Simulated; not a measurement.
Results of rVV10 (PAW) for HgS (P3₂21, No. 154).

Settings: plane-wave cutoff 520 eV, 12×12×4 k mesh (along the axes of the cell as run), Fermi–Dirac smearing 0.01 eV, scalar-relativistic PAW data made under PBE.

Computed at the level's own relaxed cell.

Problem. Predict the equilibrium volume per atom, lattice constant a and band gap.

Solution. 
equilibrium volume per atom: 25.06 Å³/atom
lattice constant a: 4.236 Å
band gap: 1.15 eV

Note: the volume lies 6 % above that of the published cell; the bulk modulus comes from volumes at which shape and atoms were relaxed.

Spin–orbit coupling is not included.

The computed numbers hold no vibrational or temperature effects.
